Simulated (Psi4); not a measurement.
# r2SCAN/cc-pVTZ run of BH2Cl (SMILES [H]B([H])Cl)

Aim: the vertical ionisation energy of BH2Cl at r2SCAN/cc-pVTZ, from 2 runs. 

The calculation is run with Psi4 1.11.

## (1) The system as given

The species is BH2Cl (4 atoms), meant as a singlet with charge 0. As SMILES, `[H]B([H])Cl`. The shape is that of a GFN2-xTB optimisation.

Bond lengths: B1–Cl4 1.673 Å, B1–H2 1.172 Å, B1–H3 1.172 Å. Angles: H2–B1–Cl4 119.1°, H3–B1–Cl4 119.0°, H2–B1–H3 121.9°.

## (2) A single-point energy at r2SCAN/cc-pVTZ

job.in reads:

```
memory 1600 mb

molecule {
  0 1
  B
  H 1 r2
  H 1 r3 2 a3
  Cl 1 r4 2 a4 3 d4

  r2 = 1.171704
  r3 = 1.171773
  a3 = 121.89775
  r4 = 1.673086
  a4 = 119.05265
  d4 = -179.98298
  symmetry c1
  no_reorient
  no_com
}

set {
  basis                cc-pVTZ
  puream               true
  e_convergence        1e-09
  d_convergence        1e-08
  scf_type             pk
  dft_radial_points    99
  dft_spherical_points 590
}

result, w = energy('r2scan', return_wfn=True)
oeprop(w, 'DIPOLE', 'WIBERG_LOWDIN_INDICES', 'MULLIKEN_CHARGES', title='R2SCAN')
```

Launch:

```console
$ psi4 -i job.in -o job.out -n 1
```

job.out:

```text
[...]
  Running in c1 symmetry.
[...]
  Nuclear repulsion =   38.958034797186045
[...]
  Multiplicity = 1
[...]
  Nalpha       = 12
  Nbeta        = 12
[...]
    Number of basis functions: 92
[...]
   @RKS iter   1:  -486.11494640651455   -1.61517e-01   4.81690e-03 ADIIS/DIIS
[...]
   @RKS iter  10:  -486.23855876474840   -9.66338e-13   9.39742e-10 DIIS
[...]
    Orbital Energies [Eh]
    ---------------------
    Doubly Occupied:
       1A   -101.232625     2A     -9.388946     3A     -7.130563
       4A     -7.128330     5A     -7.124531     6A     -6.674468
       7A     -0.824969     8A     -0.494076     9A     -0.383602
      10A     -0.379599    11A     -0.345430    12A     -0.274942
[...]
  @RKS Final Energy:  -486.23855876474840
   => Energetics <=
    Nuclear Repulsion Energy =             38.9580347971860448
    One-Electron Energy =                -746.6070490853312549
    Two-Electron Energy =                 254.4289531557320743
    DFT Exchange-Correlation Energy =     -33.0184976323353325
    Empirical Dispersion Energy =           0.0000000000000000
    VV10 Nonlocal Energy =                  0.0000000000000000
    Total Energy =                       -486.2385587647484044
[...]
 Multipole Moments:
 ------------------------------------------------------------------------------------
     Multipole            Electronic (a.u.)      Nuclear  (a.u.)        Total (a.u.)
 ------------------------------------------------------------------------------------
 L = 1.  Multiply by 2.5417464519 to convert [e a0] to [Debye]
 Dipole X            :         -0.0003106            0.0003996            0.0000890
 Dipole Y            :         -2.1874845            2.2776149            0.0901304
 Dipole Z            :         -1.2150348            1.2651428            0.0501080
 Magnitude           :                                                    0.1031228
[...]
  Mulliken Charges: (a.u.)
   Center  Symbol    Alpha    Beta     Spin     Total
       1     B     2.49437  2.49437  0.00000  0.01126
       2     H     0.49274  0.49274  0.00000  0.01452
       3     H     0.49275  0.49275  0.00000  0.01450
       4    CL     8.52013  8.52013  0.00000 -0.04027
   Total alpha = 12.00000, Total beta = 12.00000, Total charge = -0.00000
  Wiberg Bond Indices using Orthogonal Lowdin Orbitals:
[...]
```

Run time: 32 s. Hardware: 1 thread of Intel Xeon Platinum 8259CL at 2.50GHz (Skylake/Cascade Lake), shared host; peak memory 1 GiB.

## (3) The doublet cation

input.in reads:

```
memory 1600 mb

molecule {
  1 2
  B      0.13097692     0.21622246    -0.00077479
  H      2.34343047     0.13364143     0.02936634
  H     -0.96778544     2.13839519    -0.03581031
  Cl    -1.50664084    -2.48827798     0.00723765
  units au
  symmetry c1
  no_reorient
  no_com
}

set {
  reference uks
  puream true
  e_convergence 1e-09
  d_convergence 1e-08
  scf_type pk
  dft_radial_points 99
  dft_spherical_points 590
  maxiter 200
}

energy_value, wavefunction = energy('r2scan/cc-pVTZ', return_wfn=True)
oeprop(wavefunction, 'QUADRUPOLE', 'MULLIKEN_CHARGES', 'WIBERG_LOWDIN_INDICES')
print_variables()
```

Launch:

```console
$ psi4 -n 1 input.in input.out
```

input.out:

```text
[...]
  Running in c1 symmetry.
[...]
  Nuclear repulsion =   38.958045599719050
[...]
  Multiplicity = 2
[...]
  Nalpha       = 12
  Nbeta        = 11
[...]
    Number of basis functions: 92
[...]
   @UKS iter   1:  -485.66526271103237    2.88168e-01   5.18067e-03 DIIS/ADIIS
[...]
   @UKS iter  12:  -485.83054164943098   -2.33058e-12   5.16437e-09 DIIS
[...]
   @S^2 Observed:                7.565171707E-01
[...]
    Orbital Energies [Eh]
    ---------------------
    Alpha Occupied:
       1A   -101.583662     2A     -9.732847     3A     -7.480203
       4A     -7.472170     5A     -7.468855     6A     -6.982821
       7A     -1.150500     8A     -0.799656     9A     -0.705516
      10A     -0.684010    11A     -0.643634    12A     -0.604844
    Alpha Virtual:
      13A     -0.355978    14A     -0.175386    15A     -0.125151
      16A     -0.103620    17A     -0.079771    18A     -0.028613
      19A     -0.012120    20A     -0.008390    21A      0.020831
      22A      0.078094    23A      0.082182    24A      0.088800
      25A      0.092751    26A      0.180149    27A      0.193819
[...]
  @UKS Final Energy:  -485.83054164943098
   => Energetics <=
    Nuclear Repulsion Energy =             38.9580455997190498
    One-Electron Energy =                -738.9194930107000800
    Two-Electron Energy =                 246.7979951777267047
    DFT Exchange-Correlation Energy =     -32.6670894161766654
    Empirical Dispersion Energy =           0.0000000000000000
    VV10 Nonlocal Energy =                  0.0000000000000000
    Total Energy =                       -485.8305416494309839
[...]
 Multipole Moments:
 ------------------------------------------------------------------------------------
     Multipole            Electronic (a.u.)      Nuclear  (a.u.)        Total (a.u.)
 ------------------------------------------------------------------------------------
 L = 1.  Multiply by 2.5417464519 to convert [e a0] to [Debye]
 Dipole X            :         23.0845467          -23.5823646           -0.4978179
 Dipole Y            :         38.1254643          -38.9475767           -0.8221124
 Dipole Z            :         -0.1104144            0.1127221            0.0023077
 Magnitude           :                                                    0.9610915
 L = 2.  Multiply by 1.3450342976 to convert [e a0^2] to [Debye ang]
 Quadrupole XX       :        -54.8885149           45.1034823           -9.7850325
 Quadrupole XY       :        -60.3536671           62.1172733            1.7636062
[...]
  Mulliken Charges: (a.u.)
   Center  Symbol    Alpha    Beta     Spin     Total
       1     B     2.43976  2.41415  0.02561  0.14609
       2     H     0.50056  0.31839  0.18217  0.18105
       3     H     0.50058  0.31836  0.18222  0.18106
       4    CL     8.55911  7.94910  0.61001  0.49179
   Total alpha = 12.00000, Total beta = 11.00000, Total charge =  1.00000
  Wiberg Bond Indices using Orthogonal Lowdin Orbitals:
  Total Bond Index:
  Irrep: 1 Size: 4 x 4
[...]
```

It took 52 s on 1 thread of Intel Xeon Platinum 8259CL at 2.50GHz (Skylake/Cascade Lake), shared host; peak memory 1 GiB.

## (4) What came out

Level: r2SCAN/cc-pVTZ.

```
                                          quantity          value
                       singlet BH2Cl: total energy  -486.23856 Eh
                      singlet BH2Cl: dipole moment         0.26 D
                        singlet BH2Cl: HOMO energy       -7.48 eV
                        singlet BH2Cl: LUMO energy       -2.29 eV
                      singlet BH2Cl: HOMO–LUMO gap        5.19 eV
                      doublet cation: total energy  -485.83054 Eh
doublet cation: HOMO energy (highest over α and β)      -16.46 eV
 doublet cation: LUMO energy (lowest over α and β)      -14.69 eV
                              doublet cation: ⟨S²⟩          0.757
vertical ionisation energy (to the doublet cation)      11.103 eV
```

What this shows: Removing an electron at fixed nuclei costs 11.10 eV (1071 kJ/mol). The negative HOMO energy of the first species, 7.48 eV, lies 3.62 eV below that difference.
